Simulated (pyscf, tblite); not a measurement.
Routes from H₃C–In [singlet] + HF

Candidate steps break at most two bonds and form at most two. Each was searched with GFN2-xTB (tblite) first. Structures and frequencies: ωB97X-D3(BJ)/def2-SVP in PySCF. MP2 and CC: frozen core, UHF for open shells. ΔMP2 is the change of the MP2 total energy from the triple- to the quadruple-zeta basis. Energies: CCSD(T)/def2-TZVPP + ΔMP2(QZVPP), kcal/mol, from the separated reactants, singlet surface; ΔG‡ with ideal gas, 1 atm, RRHO with modes under 100 cm⁻¹ raised to 100, one conformer, R ln 2 for chiral ones without a mode under 150 cm⁻¹.

| products | type | ΔE‡ | ΔE | ΔG‡ 298 K | ΔG‡ 900 K | ν‡ (cm⁻¹) |
|---|---|---|---|---|---|---|
| F–In [singlet] + CH₄ | four-centre exchange | -3.3 | -42.9 | 4.9 | 23.4 | 383i |
| H₃C–InH–F | insertion | 26.8 | -16.5 | 33.3 | 50.2 | 1301i |

Row 1: On the reactant side the descent ends in a complex, 7.0 kcal/mol under the separated species and 1.4 kcal/mol under the saddle at ωB97X-D3(BJ)/def2-TZVP. 

Candidates for which no direct saddle was found, with how the search ended (this doesn't prove that none exists):
- F–CH₂–In + H₂: search ended on a saddle between other species
- InH + H₃C–F: search ended on a saddle between other species

Plain bond fissions and candidates not yet searched are not listed, and one of them may be faster. Each barrier is that of the saddle found; lower ones may exist. The CCSD(T) − MP2 part came from the unnamed code, without density fitting, on the same reference. The frozen core leaves the outer d or s,p core shells of the metals and heavy elements correlated in the MP2 and CC values, and def2-TZVPP describes them poorly, which can shift differences by a few kcal/mol. Elements past Kr carry the def2 core potentials, without spin-orbit coupling.
